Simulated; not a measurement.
We consider 1T (CdI2-type) CdI₂, described by RPBE (plane waves, PAW).

Settings: plane-wave cutoff 520 eV, 12×12×6 k mesh (along the axes of the cell as run), Fermi–Dirac smearing 0.01 eV, scalar-relativistic PAW data made under PBE.

The cell is scaled about its equilibrium volume:

Shape and atoms are relaxed at each volume.

```csv
V (Å³/atom),P (GPa),direct gap at Γ (eV),smallest gap on the k mesh (eV),c (Å)
47.177,0.08,2.602,2.526,8.374
48.160,0.04,2.609,2.530,8.539
49.143,0.00,2.615,2.534,8.695
50.126,-0.02,2.622,2.538,8.858
51.109,-0.04,2.629,2.541,9.024
```

The fundamental gap (2.53 eV at the equilibrium volume, with added k points) lies elsewhere than Γ–Γ.

Note: the relaxed cell lies far above the published volume, mostly through a much too long c axis. RPBE has no dispersion term and hardly binds the layers, so the minimum is very shallow and the series describes widely separated layers, not CdI₂ at its real spacing.

Spin–orbit coupling is not included; with these elements it can move the gap by several tenths of an eV or more.

The program is an electronic-structure code.
